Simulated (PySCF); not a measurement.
**AlH (SMILES [AlH]): BLYP/def2-TZVPPD**

What is the energy change on altering one bond length of AlH at BLYP/def2-TZVPPD? Input form: a Python script.

Program for the calculation: PySCF 2.14.0.

5 further runs of the same task are left out: 1 that didn't finish, 4 set aside as unsound or not needed. Runs told in other sessions of the task aren't counted.

## (1) The system as given

AlH: 2 atoms, total charge 0, spin state singlet. As SMILES, `[AlH]`. Geometry: a GFN2-xTB relaxation, a rough one for these elements and not checked as a minimum.

Bond lengths: Al1–H2 1.613 Å.

## (2) A single-point energy at BLYP/def2-TZVPPD

Input file run.py:

```python
from pyscf import gto, dft

mol = gto.M(
    atom='''
Al       0.000000       0.000000       0.000000
H        0.000000       0.000000       1.613470
''',
    basis='def2-tzvppd',
    max_memory=1860,
    verbose=3,
)

calc0 = dft.RKS(mol, xc='blyp')
calc0.conv_tol = 1e-10
calc0.grids.level = 5
calc0.kernel()
if not calc0.converged:
    calc0 = calc0.newton().run(calc0.mo_coeff, calc0.mo_occ)

e_tot = calc0.e_tot
print('E = %.10f Eh' % e_tot)
```

The run is started by

```sh
$ OMP_NUM_THREADS=1 python run.py
```

The log of the run:

```text
converged SCF energy = -242.986964960304
E = -242.9869649603 Eh
```

Wall time 2.2 s (1 thread of Arm Neoverse V2, shared host); peak memory 0.29 GiB.

## (3) The distorted shape

Input file job.py:

```python
from pyscf import gto, dft

molecule = gto.Mole()
molecule.atom = [
    ('Al', (0.000000, 0.000000, -0.806730)),
    ('H', (0.000000, 0.000000, 1.613470)),
]
molecule.basis = 'def2-tzvppd'
molecule.verbose = 3
molecule.max_memory = 1860
molecule.build()

mf = dft.RKS(molecule)
mf.xc = 'blyp'
mf.conv_tol = 1e-10
mf.grids.level = 5
mf.kernel()
if not mf.converged:
    mf = mf.newton().run(mf.mo_coeff, mf.mo_occ)

energy = mf.e_tot
print('Final energy', energy)
```

The run is started by

```sh
$ OMP_NUM_THREADS=1 python job.py
```

The log of the run:

```text
converged SCF energy = -242.948734369712
Final energy -242.94873436971187
```

Run time: 2.4 s. Hardware: 1 thread of Arm Neoverse V2, shared host; peak memory 0.29 GiB.

## (4) Results

Level: BLYP/def2-TZVPPD.

| quantity | value |
| --- | --- |
| first shape: total energy | -242.98696 Eh |
| first shape: dipole moment | 0.09 D |
| first shape: HOMO energy | -4.77 eV |
| first shape: LUMO energy | -2.39 eV |
| first shape: HOMO–LUMO gap | 2.38 eV |
| distorted shape: total energy | -242.94873 Eh |
| distorted shape: dipole moment | 3.25 D |
| distorted shape: HOMO energy | -4.63 eV |
| distorted shape: LUMO energy | -2.83 eV |
| distorted shape: HOMO–LUMO gap | 1.80 eV |
| energy change with the Al1–H2 bond stretched from 1.613 to 2.420 Å | 1.040 eV |

What this shows: One bond (distorted shape) is far stretched, which a spin-restricted single reference describes badly; a broken-symmetry solution may lie lower. With the Al1–H2 bond stretched from 1.613 to 2.420 Å the energy rises by 1.04 eV (24 kcal/mol). The first shape isn't relaxed at this level, so the change isn't measured from a minimum. A restricted reference can't describe the breaking bond well at this length.
